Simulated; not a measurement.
Input file:

```yaml
crystal:
  periodic: [false, false, false]
  atoms:
    - {symbol: Zr, position_ang: [0.000000, 0.000000, 0.000000]}
    - {symbol: Cl, position_ang: [0.000000, 0.000000, 2.227000]}
basis:
  gaussian: {orbitals: def2-mTZVP, point_charges: [{charge: 0.50, position_ang: [2.800, 0.657, 0.963]}]}
total_charge: 1
magnetization: {spin_polarized: true, initial_magnetization: 2}
hamiltonian: {xc: {name: r2SCAN}, pseudopotentials: {relativity: none}}
correlation: {method: ccsd_t, electrons: outside_noble_gas}
```

```sh
$ dft run in.yaml --threads 1 --pin off --events-out ev --progress --plain --max-ram 2393MiB
```

Output:

```
574 factors; integrals over basis functions are off by at most 2.3e-4 eV
mean field evaluation 1: about -13785.3139 eV, gradient 3.5e1 eV
mean field evaluation 2: about -13785.3110 eV, gradient 3.5e1 eV
mean field evaluation 4: about -13791.3255 eV, gradient 1.8e1 eV
mean field evaluation 8: about -13793.3641 eV, gradient 4.6e-1 eV
mean field evaluation 16: about -13793.3537 eV, gradient 3.8e-3 eV
mean field evaluation 32: about -13793.3537 eV, gradient 6.2e-5 eV
mean field evaluation 64: about -13792.8476 eV, gradient 3.5e0 eV
mean field evaluation 96: about -13706.3419 eV, gradient 7.4e1 eV
mean field -13793.35369157 eV, -506.8963986942 hartree, gradient 2.2e-6 eV, S^2 2.009260; 10 other end points of the search recorded, 0 dependent functions left out
9 core orbitals not correlated: weight in the atoms' cores, before any rotation towards them, 0.984 or more for the frozen orbitals, at most 0.014 for the correlated occupied ones
reference -13761.64821357 eV, -505.7312438684 hartree; 6, 4 occupied and 40, 42 virtual orbitals, 574 factors
second order -5.02025304 eV of doubles, -0.36937841 eV of singles
cycle   1  -5.03856346 eV  change    3.1e-1 eV  update   1.2e-1
cycle   2  -5.25674598 eV  change   -2.2e-1 eV  update   6.4e-2
...
cycle  19  -5.31184055 eV  change    2.0e-6 eV  update   2.6e-5
cycle  20  -5.31184340 eV  change   -2.9e-6 eV  update   2.4e-5
cycle  21  -5.31184218 eV  change    1.2e-6 eV  update   2.3e-5
cycle  22  -5.31184125 eV  change    9.3e-7 eV  update   2.2e-5
cycle  23  -5.31183951 eV  change    1.7e-6 eV  update   2.1e-5
cycle  24  -5.31183458 eV  change    4.9e-6 eV  update   2.1e-5
cycle  25  -5.31183648 eV  change   -1.9e-6 eV  update   2.0e-5
cycle  26  -5.31183290 eV  change    3.6e-6 eV  update   1.8e-5
cycle  27  -5.31184049 eV  change   -7.6e-6 eV  update   1.5e-5
cycle  28  -5.31183982 eV  change    6.7e-7 eV  update   1.2e-5
perturbative correction -0.24090108 eV, -0.0088529515 hartree
Total energy: -13767.20095447 eV, -505.9353033326 hartree
```

Ran on 1 thread of Arm Neoverse V1, shared host: 34 s wall, 0.17 GiB peak host memory.
